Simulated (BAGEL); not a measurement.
# CASPT2(4,5)/def2-TZVPPD (density fitting with cc-pvqz-jkfit) run of AlH (SMILES [AlH])

What is the vertical ionisation energy of AlH at CASPT2(4,5)/def2-TZVPPD (density fitting with cc-pvqz-jkfit)? 

Program for the calculation: BAGEL 1.2.2.

4 further runs of the same task are left out: 4 set aside as unsound or not needed.

### Step 1. Starting point

The species is AlH (2 atoms), meant as a singlet with charge 0. SMILES: `[AlH]`. The shape is that of a PBE0-D4/def2-TZVP optimisation.

Bond lengths: Al1–H2 1.665 Å.

### Step 2. The energy at CASPT2(4,5)/def2-TZVPPD (density fitting with cc-pvqz-jkfit)

Contents of input.json:

```json
{ "bagel": [

{
  "title": "molecule",
  "basis": "def2-tzvppd.json",
  "df_basis": "cc-pvqz-jkfit",
  "angstrom": true,
  "geometry": [
    { "atom": "Al", "xyz": [    0.000000,    0.000000,   -0.025640 ] },
    { "atom": "H", "xyz": [    0.000000,    0.000000,    1.639110 ] }
  ]
},
{ "title": "hf" },
{ "title": "casscf", "nstate": 1, "nact": 5, "nclosed": 5, "maxiter": 200, "natocc": true },
{ "title": "print", "file": "orbitals.molden", "orbitals": true },
{ "title": "smith", "method": "caspt2", "ms": true, "xms": true, "sssr": true, "shift": 0.0, "ncore": 5 }

]}
```

The basis set def2-TZVPPD is read from a file made from the Basis Set Exchange's data (not shown).

Launch:

```
$ BAGEL_NUM_THREADS=1 BAGEL input.json > input.out
```

What it wrote:

```text
* using 1 threads per process

  ===============================================================
  ===============================================================

  *** Geometry ***

  { "atom" : "Al", "xyz" : [      0.000000,      0.000000,     -0.048453 ] },
  { "atom" : "H", "xyz" : [      0.000000,      0.000000,      3.097469 ] },

  Number of auxiliary basis functions:      199

  Since a DF basis is specified, we compute 2- and 3-index integrals:
    o Being stored without compression. Storage requirement is 0.007 GB

  Number of basis functions:       65
  Number of electrons      :       14

    * METHOD: MOLECULE                             0.03

  *** RHF ***

  === Nuclear Repulsion ===
     4.1323344278

      * DIIS with orbital gradients will be used.

  === RHF iteration (def2-tzvppd.json) ===
      0       -242.44092742          0.00621732           0.00
      1       -242.45621106          0.00183381           0.00
      2       -242.45777885          0.00045074           0.00
      3       -242.45791197          0.00007062           0.00
      4       -242.45791755          0.00002390           0.00
      5       -242.45791824          0.00000565           0.00
      6       -242.45791828          0.00000071           0.00
      7       -242.45791828          0.00000010           0.00
      8       -242.45791828          0.00000002           0.00
      9       -242.45791828          0.00000000           0.00
    * SCF iteration converged.

    * Permanent dipole moment:
           (    0.000000,     0.000000,    -0.010289) a.u.

    * METHOD: HF                                   0.09

  ---------------------------
      CASSCF calculation
  ---------------------------

    * nstate   :      1
    * nclosed  :      5
    * nact     :      5
    * nvirt    :     55
  === CASSCF iteration (def2-tzvppd.json) ===

    * Using the second-order algorithm

      0  0      -242.46860091     1.71e-03      0.01

      1  0      -242.48938270     1.13e-03      0.04

      2  0      -242.48978655     1.12e-04      0.05

      3  0      -242.49299378     6.55e-04      0.05

      4  0      -242.49577754     5.93e-04      0.05

      5  0      -242.49780924     8.61e-04      0.05

      6  0      -242.50198403     8.48e-04      0.05

      7  0      -242.50340376     2.67e-04      0.05

      8  0      -242.50349540     1.47e-04      0.05

      9  0      -242.50350170     5.74e-05      0.05

     10  0      -242.50350229     1.98e-05      0.05

     11  0      -242.50350235     6.59e-06      0.06

     12  0      -242.50350236     2.17e-06      0.06

     13  0      -242.50350236     7.10e-07      0.06

     14  0      -242.50350236     2.33e-07      0.05

     15  0      -242.50350236     7.62e-08      0.05

     16  0      -242.50350236     2.50e-08      0.04

     17  0      -242.50350236     8.21e-09      0.04

    * Second-order optimization converged. *

     guess   0:   closed 11...                open .....

  === FCI iteration ===

      0  0      -242.45720053     1.81e-02      0.00
      1  0      -242.50128238     5.31e-03      0.00
      2  0      -242.50347238     5.95e-04      0.00
      3  0      -242.50350141     1.00e-04      0.00
      4  0      -242.50350235     9.48e-06      0.00
      5  0      -242.50350236     1.02e-06      0.00
      6  0      -242.50350236     2.47e-07      0.00
      7  0      -242.50350236     2.84e-08      0.00
      8  0      -242.50350236     2.98e-09      0.00
      9  0      -242.50350236     2.21e-10      0.00
     10  0 *    -242.50350236     7.00e-12      0.00

     * ci vector, state   0, <S^2> = 0.0000
       22...     0.9602004687
       2.2..    -0.1823364069
       2..2.    -0.1823364069
       .2..2    -0.0925000075

    * METHOD: CASSCF                               0.89

    * METHOD: PRINT                                0.01

  === SMITH program ===

    * freezing 5 orbitals

    * Approximate memory requirement for SMITH calulation per MPI process:
      o Storage requirement for T-amplitude, lambda, and residual is 0.00 GB
      o Storage requirement for MO integrals is 0.00 GB
    * Calculating and saving rdm4f

    * Zeroth order energy : state  0       -1.4323120914

    * CASPT2 iteration is performed using redundant basis

      ---- iteration ----

        0    -0.02965723     0.00331577      0.01
        1    -0.02996191     0.00056313      0.01
        2    -0.02997951     0.00010983      0.02
        3    -0.02997999     0.00001868      0.02
        4    -0.02998001     0.00000436      0.02
        5    -0.02998001     0.00000074      0.02

      -------------------

    * CASPT2 energy : state  0     -242.5334823747
        reference weight              0.9838377279

    * METHOD: SMITH                                0.14

  ===============================================================
```

It took 1.3 s on 1 thread of Arm Neoverse V2, shared host.

### Step 3. The doublet cation

Contents of job.json:

```json
{ "bagel" : [

{
  "title" : "molecule",
  "basis" : "def2-tzvppd.json",
  "df_basis" : "cc-pvqz-jkfit",
  "angstrom" : true,
  "geometry" : [
    { "atom" : "Al", "xyz" : [    0.000000,    0.000000,   -0.025640 ] },
    { "atom" : "H", "xyz" : [    0.000000,    0.000000,    1.639110 ] }
  ]
},
{
  "title" : "hf",
  "charge" : 2
},
{
  "title" : "casscf",
  "nstate" : 1,
  "nact" : 5,
  "nclosed" : 5,
  "charge" : 1,
  "nspin" : 1,
  "maxiter" : 200,
  "natocc" : true
},
{
  "title" : "print",
  "file" : "orbitals.molden",
  "orbitals" : true
},
{
  "title" : "smith",
  "method" : "caspt2",
  "ms" : true,
  "xms" : true,
  "sssr" : true,
  "shift" : 0.0,
  "ncore" : 5
}

]}
```

The basis set def2-TZVPPD is read from a file made from the Basis Set Exchange's data (not shown).

Launch:

```
$ BAGEL_NUM_THREADS=1 BAGEL job.json > job.out
```

What it wrote:

```text
* using 1 threads per process

  ===============================================================
  ===============================================================

  *** Geometry ***

  { "atom" : "Al", "xyz" : [      0.000000,      0.000000,     -0.048453 ] },
  { "atom" : "H", "xyz" : [      0.000000,      0.000000,      3.097469 ] },

  Number of auxiliary basis functions:      199

  Since a DF basis is specified, we compute 2- and 3-index integrals:
    o Being stored without compression. Storage requirement is 0.007 GB

  Number of basis functions:       65
  Number of electrons      :       14

    * METHOD: MOLECULE                             0.03

  *** RHF ***

  === Nuclear Repulsion ===
     4.1323344278

      * DIIS with orbital gradients will be used.

  === RHF iteration (def2-tzvppd.json) ===
      0       -241.55056790          0.01031940           0.00
      1       -241.58095693          0.00248821           0.00
      2       -241.58256071          0.00041678           0.00
      3       -241.58259942          0.00007027           0.00
      4       -241.58260042          0.00001323           0.00
      5       -241.58260048          0.00000274           0.00
      6       -241.58260048          0.00000028           0.00
      7       -241.58260048          0.00000002           0.00
      8       -241.58260048          0.00000000           0.00
    * SCF iteration converged.

    * Permanent dipole moment:
           (    0.000000,     0.000000,     0.638584) a.u.

    * METHOD: HF                                   0.08

  ---------------------------
      CASSCF calculation
  ---------------------------

    * nstate   :      1
    * nclosed  :      5
    * nact     :      5
    * nvirt    :     55
  === CASSCF iteration (def2-tzvppd.json) ===

    * Using the second-order algorithm

      0  0      -242.19647155     1.07e-02      0.01

      1  0      -242.21667513     1.30e-03      0.04

      2  0      -242.21825748     2.34e-04      0.04

      3  0      -242.21829252     7.42e-05      0.04

      4  0      -242.21829614     2.22e-05      0.04

      5  0      -242.21829676     7.84e-06      0.04

      6  0      -242.21829688     3.29e-06      0.04

      7  0      -242.21829691     1.50e-06      0.04

      8  0      -242.21829691     7.06e-07      0.04

      9  0      -242.21829691     3.34e-07      0.04

     10  0      -242.21829691     1.58e-07      0.04

     11  0      -242.21829691     7.50e-08      0.04

     12  0      -242.21829691     3.55e-08      0.04

     13  0      -242.21829691     1.68e-08      0.03

     14  0      -242.21829691     7.95e-09      0.03

    * Second-order optimization converged. *

     guess   0:   closed 1....                open .1...

  === FCI iteration ===

      0  0      -242.18203385     2.35e-02      0.00
      1  0      -242.21608823     5.73e-03      0.00
      2  0      -242.21809724     1.41e-03      0.00
      3  0      -242.21827823     4.50e-04      0.00
      4  0      -242.21829602     1.29e-04      0.00
      5  0      -242.21829690     1.70e-05      0.00
      6  0      -242.21829691     1.53e-06      0.00
      7  0      -242.21829691     1.57e-07      0.00
      8  0      -242.21829691     8.57e-09      0.00
      9  0      -242.21829691     7.44e-10      0.00
     10  0 *    -242.21829691     9.20e-16      0.00

     * ci vector, state   0, <S^2> = 0.7500
       2a...     0.9751990399
       aba..     0.1164644735
       .a2..     0.0736630468
       a..2.     0.0695082170
       a...2     0.0695082170
       .a.2.     0.0688599054
       .a..2     0.0688599054
       aab..     0.0597846746
       baa..     0.0566797989

    * METHOD: CASSCF                               0.57

    * METHOD: PRINT                                0.01

  === SMITH program ===

    * freezing 5 orbitals

    * Approximate memory requirement for SMITH calulation per MPI process:
      o Storage requirement for T-amplitude, lambda, and residual is 0.00 GB
      o Storage requirement for MO integrals is 0.00 GB
    * Calculating and saving rdm4f

    * Zeroth order energy : state  0       -1.8518616319

    * CASPT2 iteration is performed using redundant basis

      ---- iteration ----

        0    -0.01624190     0.00143552      0.01
        1    -0.01631664     0.00013119      0.01
        2    -0.01631794     0.00001912      0.01
        3    -0.01631796     0.00000177      0.01
        4    -0.01631796     0.00000026      0.02

      -------------------

    * CASPT2 energy : state  0     -242.2346148728
        reference weight              0.9915423519

    * METHOD: SMITH                                0.11

  ===============================================================
```

It took 0.97 s on 1 thread of Arm Neoverse V2, shared host.

### Step 4. What came out

At CASPT2(4,5)/def2-TZVPPD (density fitting with cc-pvqz-jkfit), 5 core orbitals frozen:

```
                                          quantity          value
                         singlet AlH: total energy  -242.53348 Eh
                      doublet cation: total energy  -242.23461 Eh
vertical ionisation energy (to the doublet cation)       8.133 eV
```

What this shows: The vertical ionisation energy comes to 8.13 eV (188 kcal/mol).
